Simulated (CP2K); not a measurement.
# AlSiH4Cl (SMILES [AlH2][SiH2]Cl): GFN2-xTB

Aim: the energy difference between two shapes of AlSiH4Cl at GFN2-xTB, from 2 runs. 

Program for the calculation: CP2K 2026.2.

3 further runs of the same task are left out: 1 that didn't finish, 2 set aside as unsound or not needed.

## (1) Starting point

AlSiH4Cl has 7 atoms, charge 0, and is taken as a singlet. As SMILES, `[AlH2][SiH2]Cl`. Geometry: a rough force-field guess.

Bond lengths: Al1–Si2 2.302 Å, Si2–Cl3 2.091 Å, Al1–H4 1.557 Å, Al1–H5 1.648 Å, Si2–H6 1.486 Å, Si2–H7 1.489 Å. Angles: Al1–Si2–Cl3 108.4°, Al1–Si2–H6 109.9°, Al1–Si2–H7 109.5°, Cl3–Si2–H6 110.3°, Cl3–Si2–H7 110.1°, Si2–Al1–H4 121.8°, Si2–Al1–H5 120.7°, H6–Si2–H7 108.5°, H4–Al1–H5 117.5°.

## (2) Energy and gradient at GFN2-xTB

File molecule.pdb:

```
HETATM    1 Al   MOL A   1      -0.964   0.364  -0.813  1.00  0.00          AL
HETATM    2 Si   MOL A   1       0.813  -0.218   0.529  1.00  0.00          SI
HETATM    3 Cl   MOL A   1       0.178  -1.699   1.861  1.00  0.00          CL
HETATM    4 H    MOL A   1      -1.658  -0.670  -1.748  1.00  0.00           H
HETATM    5 H    MOL A   1      -1.530   1.912  -0.835  1.00  0.00           H
HETATM    6 H    MOL A   1       1.296   0.973   1.275  1.00  0.00           H
HETATM    7 H    MOL A   1       1.927  -0.731  -0.315  1.00  0.00           H
END
```

File mol.inp:

```
&GLOBAL
 PROJECT_NAME mol
 RUN_TYPE ENERGY_FORCE
 PRINT_LEVEL MEDIUM
&END GLOBAL

&FORCE_EVAL
 METHOD Quickstep
 &DFT
  # Quickstep
  &QS
   METHOD XTB
   EPS_DEFAULT 1.0E-10
   &XTB
    GFN_TYPE TBLITE
    &TBLITE
     METHOD GFN2
    &END TBLITE
    CHECK_ATOMIC_CHARGES F
   &END XTB
  &END QS
  &POISSON
   PERIODIC NONE
   POISSON_SOLVER ANALYTIC
  &END POISSON
  &SCF
   SCF_GUESS ATOMIC
   EPS_SCF 1.0E-06
   MAX_SCF 150
   ADDED_MOS 8
   &DIAGONALIZATION
    ALGORITHM STANDARD
   &END DIAGONALIZATION
   &MIXING
    METHOD DIRECT_P_MIXING
    ALPHA 0.4
   &END MIXING
   &SMEAR ON
    METHOD FERMI_DIRAC
    ELECTRONIC_TEMPERATURE [K] 300
   &END SMEAR
  &END SCF
  &PRINT
   &MOMENTS
    PERIODIC F
    REFERENCE COM
    MAX_MOMENT 1
   &END MOMENTS
   &MO ON
    ENERGIES T
    OCCUPATION_NUMBERS T
    NDIGITS 6
    &EACH
     QS_SCF 0
    &END EACH
    ADD_LAST NUMERIC
   &END MO
   &HIRSHFELD OFF
   &END HIRSHFELD
  &END PRINT
 &END DFT
 &SUBSYS
  # vacuum box
  &CELL
   ABC 13.6 13.6 13.6
   PERIODIC NONE
  &END CELL
  &TOPOLOGY
   COORD_FILE_NAME molecule.pdb
   COORD_FILE_FORMAT PDB
   CONN_FILE_FORMAT OFF
   &CENTER_COORDINATES
   &END CENTER_COORDINATES
  &END TOPOLOGY
 &END SUBSYS
 &PRINT
  &FORCES ON
  &END FORCES
 &END PRINT
&END FORCE_EVAL
```

The run is started by

```
$ OMP_NUM_THREADS=1 cp2k.psmp -i mol.inp > mol.out 2>&1
```

What it wrote:

```text
CP2K| version string:                                       CP2K version 2026.2
[...]
 GLOBAL| Method name                                                        CP2K
[...]
 GLOBAL| Run type                                                   ENERGY_FORCE
[...]
                             - Atoms:                                          7
[...]
                             - Spherical basis functions:                     31
[...]
 Number of electrons:                                                         18
[...]
  *** SCF run converged in    18 steps ***
[...]
  Fermi energy:                                                -0.28529769347917
[...]
 TB_DIPOLE| Moment [Debye]          1.46842809       1.29166717      -1.03808236
 TB_DIPOLE| Derivative [a.u.]       0.00000000       0.00000000       0.00000000
[...]
 ENERGY| Total FORCE_EVAL ( QS ) energy [hartree]             -9.400979814476841
 FORCES| Atomic forces [hartree/bohr]
 FORCES|   Atom     x               y               z               |f|
 FORCES|      1 -3.11421480E-02  2.12953612E-02 -1.96382230E-02   4.25321713E-02
 FORCES|      2  1.64009240E-02 -1.01259572E-02  1.65127706E-02   2.53810344E-02
 FORCES|      3  6.91017319E-03  7.34967730E-03 -5.10456246E-03   1.13059634E-02
 FORCES|      4 -2.95913791E-03  8.59485516E-04 -1.69967536E-03   3.51910626E-03
 FORCES|      5  3.08988045E-03 -1.33526541E-02 -6.62383962E-04   1.37214972E-02
 FORCES|      6  4.29513696E-03 -4.73727822E-03  2.91485502E-03   7.02754482E-03
 FORCES|      7  3.40517138E-03 -1.28863445E-03  7.67721922E-03   8.49679150E-03
 FORCES| Sum    -1.77809156E-17  9.97465999E-17  3.72965547E-17
 FORCES| Total atomic force                                       1.07965634E-16
[...]
```

Wall time 0.24 s (1 thread of Arm Neoverse V2, shared host).

## (3) The distorted shape at the same level

File molecule.pdb:

```
HETATM    1 Al   MOL A   1      -1.033   0.319  -0.857  1.00  0.00          AL
HETATM    2 Si   MOL A   1       0.862  -0.178   0.551  1.00  0.00          SI
HETATM    3 Cl   MOL A   1       0.041  -1.654   1.850  1.00  0.00          CL
HETATM    4 H    MOL A   1      -1.709  -0.620  -1.705  1.00  0.00           H
HETATM    5 H    MOL A   1      -1.533   1.850  -0.977  1.00  0.00           H
HETATM    6 H    MOL A   1       1.327   0.879   1.250  1.00  0.00           H
HETATM    7 H    MOL A   1       1.976  -0.806  -0.347  1.00  0.00           H
END
```

File qs.inp:

```
&FORCE_EVAL
  METHOD QUICKSTEP
  &DFT
    &QS
      METHOD XTB
      EPS_DEFAULT 1.0E-10
      &XTB
        GFN_TYPE TBLITE
        &TBLITE
          METHOD GFN2
        &END TBLITE
        CHECK_ATOMIC_CHARGES F
      &END XTB
    &END QS
    &POISSON
      PERIODIC NONE
      POISSON_SOLVER ANALYTIC
    &END POISSON
    &SCF
      SCF_GUESS ATOMIC
      EPS_SCF 1.0E-06
      MAX_SCF 150
      ADDED_MOS 8
      &DIAGONALIZATION
        ALGORITHM STANDARD
      &END DIAGONALIZATION
      &MIXING
        METHOD DIRECT_P_MIXING
        ALPHA 0.4
      &END MIXING
      &SMEAR ON
        METHOD FERMI_DIRAC
        ELECTRONIC_TEMPERATURE [K] 300
      &END SMEAR
    &END SCF
    &PRINT
      &MOMENTS
        PERIODIC F
        REFERENCE COM
        MAX_MOMENT 1
      &END MOMENTS
      &MO ON
        ENERGIES T
        OCCUPATION_NUMBERS T
        NDIGITS 6
        &EACH
          QS_SCF 0
        &END EACH
        ADD_LAST NUMERIC
      &END MO
      &HIRSHFELD OFF
      &END HIRSHFELD
    &END PRINT
  &END DFT
  &SUBSYS
    &CELL
      ABC 13.7 13.5 13.6
      PERIODIC NONE
    &END CELL
    &TOPOLOGY
      COORD_FILE_NAME molecule.pdb
      COORD_FILE_FORMAT PDB
      CONN_FILE_FORMAT OFF
      &CENTER_COORDINATES
      &END CENTER_COORDINATES
    &END TOPOLOGY
  &END SUBSYS
  &PRINT
    &FORCES ON
    &END FORCES
  &END PRINT
&END FORCE_EVAL

&GLOBAL
  PROJECT qs
  RUN_TYPE ENERGY_FORCE
  PRINT_LEVEL MEDIUM
&END GLOBAL
```

The run is started by

```
$ OMP_NUM_THREADS=1 cp2k.psmp -i qs.inp -o qs.out
```

What it wrote:

```text
CP2K| version string:                                       CP2K version 2026.2
[...]
 GLOBAL| Method name                                                        CP2K
[...]
 GLOBAL| Run type                                                   ENERGY_FORCE
[...]
                             - Atoms:                                          7
[...]
                             - Spherical basis functions:                     31
[...]
 Number of electrons:                                                         18
[...]
  *** SCF run converged in    18 steps ***
[...]
  Fermi energy:                                                -0.28170707260847
[...]
 TB_DIPOLE| Moment [Debye]          1.48904838       1.64443834      -1.25538242
 TB_DIPOLE| Derivative [a.u.]       0.00000000       0.00000000       0.00000000
[...]
 ENERGY| Total FORCE_EVAL ( QS ) energy [hartree]             -9.391951044666808
 FORCES| Atomic forces [hartree/bohr]
 FORCES|   Atom     x               y               z               |f|
 FORCES|      1  1.45556828E-02  3.60762416E-02  1.65646129E-02   4.22817870E-02
 FORCES|      2 -2.34427604E-02 -6.34074955E-02 -4.42016388E-02   8.07704053E-02
 FORCES|      3  9.59661641E-03  9.37076343E-03 -6.46046210E-03   1.48877072E-02
 FORCES|      4 -2.04904722E-02 -2.43546970E-02 -2.16050637E-02   3.84680321E-02
 FORCES|      5 -3.41342711E-04 -9.26797951E-03  2.55214945E-04   9.27777418E-03
 FORCES|      6  2.82791751E-02  4.58717579E-02  3.82220274E-02   6.60670364E-02
 FORCES|      7 -8.15689898E-03  5.71140896E-03  1.72253094E-02   1.98963936E-02
 FORCES| Sum     1.38777878E-17  5.37764278E-17 -6.93889390E-18
 FORCES| Total atomic force                                       5.59700404E-17
[...]
```

Run time: 0.24 s. Hardware: 1 thread of Arm Neoverse V2, shared host.

## (4) What came out

At GFN2-xTB:

| quantity | value |
| --- | --- |
| first shape: total energy | -9.40098 Eh |
| first shape: dipole moment (from atomic charges alone) | 2.21 D |
| first shape: HOMO energy | -10.19 eV |
| first shape: LUMO energy | -6.87 eV |
| first shape: HOMO–LUMO gap | 3.32 eV |
| first shape: largest force on an atom | 2.187 eV/Å |
| distorted shape: total energy | -9.39195 Eh |
| distorted shape: dipole moment (from atomic charges alone) | 2.55 D |
| distorted shape: HOMO energy | -10.06 eV |
| distorted shape: LUMO energy | -6.77 eV |
| distorted shape: HOMO–LUMO gap | 3.29 eV |
| distorted shape: largest force on an atom | 4.153 eV/Å |
| energy change with the atoms displaced | 0.246 eV |

What this shows: With the atoms displaced the energy rises by 0.25 eV (5.7 kcal/mol). The first shape isn't relaxed at this level, so the change isn't measured from a minimum. The largest force (first shape) is 2.19 eV/Å: the shape isn't a stationary point for this species at this level. The dipole (first shape) comes from point charges on the atoms alone, without atomic dipoles, so it is partial. The dipole (distorted shape) comes from point charges on the atoms alone, without atomic dipoles, so it is partial.
